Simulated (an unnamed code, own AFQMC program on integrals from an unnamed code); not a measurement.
**C2H7AlO2, singlet, reference energies and how methods fare**

```xyz
12

C    -1.5927   -0.5948    0.5776
C    -0.5524   -0.5224   -0.5413
Al    1.0619    0.4980   -0.1345
O     2.4632    0.5407   -1.1085
O     1.0976    1.4362    1.2858
H    -1.9260    0.4068    0.8901
H    -2.4896   -1.1601    0.2741
H    -1.1892   -1.0840    1.4782
H    -0.2507   -1.5382   -0.8571
H    -0.9993   -0.0759   -1.4500
H     2.6050    0.0686   -1.9292
H     1.8491    1.9701    1.5487
```

Geometry: a PBE0/def2-SVP stationary point, not shown to be a minimum. Basis def2-SVP. Only valence electrons are correlated. Integrals, coupled cluster, full CI and functionals: unnamed code; the random walks run on the same integrals in our own AFQMC program. ph-AFQMC/CISD is guided by a CISD state made of CCSD amplitudes; releasing the constraint for a short imaginary time cuts its bias at the price of noise, slowly where states lie close. ± is one standard error of the sampling.

Best estimates are CCSD(T) at the basis-set limit (def2-TZVPP/QZVPP) plus the step from CCSD(T) to the highest rung at hand in def2-SVP, named in the table (released AFQMC can keep some 10 meV of bias). Fragments are relaxed and keep their bonds. No zero-point, core-correlation or spin–orbit terms. Other levels are in def2-SVP, the functionals in def2-TZVP; a dash marks a level that is missing or breaks spin symmetry for a member.

Cautions: C₂H₇AlO₂ (singlet): the released value is read at 0.90 1/Eh with a noise of 15 meV, more than in the cases checked (meV from the phaseless value at times in 1/Eh: 5 ± 12 at 0.21, -1 ± 12 at 0.42, 27 ± 12 at 0.63, 11 ± 15 at 0.90); C₂H₆AlO (doublet): the released value is read at 0.90 1/Eh (meV from the phaseless value at times in 1/Eh: 0 ± 9 at 0.21, -10 ± 8 at 0.42, 5 ± 6 at 0.63, -7 ± 9 at 0.90); HO (doublet): full CI with its own frozen core.

```tsv
process	wB97M-V (kcal/mol)
Al3–O5 → C2H6AlO (doublet) + HO (doublet)	133.5
to free atoms	1110.4
```

Question: From these values, estimate the best estimates.

Answer: 
```csv
process,best estimate (kcal/mol),highest rung
Al3–O5 → C2H6AlO (doublet) + HO (doublet),134.2 ± 0.4,released AFQMC
to free atoms,1116.6 ± 0.3,released AFQMC
```

Errors against the best estimates in kcal/mol, in the same order:

```csv
level,"error, 1","error, 2"
MP2,-1.6,-48.5
CCSD(T),-8.4,-64.9
ph-AFQMC/CISD,-7.9 ± 0.3,-63.5 ± 0.3
CCSD(T)/CBS,-0.1,-1.0
PBE,-7.0,1.2
r2SCAN,-7.1,-6.8
PBE0,-8.5,-17.9
B3LYP,-7.8,-19.0
wB97M-V,-0.7,-6.1
B2PLYP,-4.1,-22.5
```

Cost at the first geometry (cards were shared with other jobs): PBE0/def2-SVP, 4.4 s on 1 thread of AMD EPYC 7R13 Processor (Zen 3), on a shared host; RCCSD(T)/def2-SVP, 4.2 s on 1 × NVIDIA H100 80GB HBM3 with 1 thread of AMD EPYC 7R13 Processor (Zen 3) (shared host); CCSD(T)/def2-QZVPP, 92 s on 1 × NVIDIA H100 80GB HBM3 with 1 thread of AMD EPYC 7R13 Processor (Zen 3), with other jobs on the host.

Best estimates are given only where the step beyond CCSD(T) is under 0.3 eV and no member's determinant is very poor (T1 over 0.05, or 0.07 for open shells, ⟨S²⟩ too high by 0.3, two states mixed), so the hardest cases are missing from such tables.

The functionals ran in a triple-zeta set and keep a basis error of their own, a few kJ/mol for each bond in atomization energies and more for double hybrids, so close places among them and the extrapolated levels can swap.

Each member of a difference takes its own highest rung, so a best estimate needn't equal the limit plus the step of one row. Released energies are given only where the last usable release times agree within the noise; a slower fall can still hide under it.
